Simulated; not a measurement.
Ideal-gas functions of C$_{2}$H$_{2}$N$_{2}$ (`C=NC#N`) at 400 K and 1 bar, from a frequency run at PBE0-D4/def2-TZVP.

Molar mass 54.05 g/mol, point group Cs (symmetry number 1), electronic degeneracy 1, moments of inertia 7.471, 92.778, 100.248 u Å². Harmonic wavenumbers (cm⁻¹, unscaled): 254, 382, 642, 785, 977, 1104, 1226, 1500, 1728, 2335, 3085, 3206.

Use S(trans) = R[1.5 ln M + 2.5 ln T − 1.1517]; rotational temperatures θ = 24.2544 K / I; S(rot) = R[ln(√π/σ · √(T³/θAθBθC)) + 1.5]; for each mode x = 1.438777 ν̃/T, S = R[x/(eˣ − 1) − ln(1 − e⁻ˣ)] and H = RT x/(eˣ − 1); 1 cm⁻¹ = 0.0119627 kJ/mol; R = 8.31446 J/(mol·K).

By hand: the entropy, in J/(mol·K).

Translation 164.7. Rotation: θ = 3.2465, 0.2614, 0.2419 K, giving 98.5. Vibration, mode by mode: 9.35, 6.30, 2.99, 1.99, 1.15, 0.79, 0.55, 0.24, 0.12, 0.02, 0.00, 0.00, in all 23.5. Electronic 0.0. Sum 286.7 J/(mol·K).

By hand: H − E and G − E in kJ/mol, counted from the electronic energy.

Zero-point energy ½ × 17224 × 0.0119627 = 103.0; thermal vibration 5.9; translation, rotation and pV give 4 RT = 13.3. H − E = 122.2 kJ/mol, and G − E = 122.2 − 400 × 286.7/1000 = 7.5 kJ/mol.

Vibration gives 8 % of the entropy.

Wall times of runs on this molecule (6 atoms): PBE0-D4/def2-TZVP relaxation, 15 s; PBE0-D4/def2-TZVP vibrational analysis, 42 s. They ran on 2 threads of Arm Neoverse V2. The hosts were shared, so the times are rough. The program was a development build.
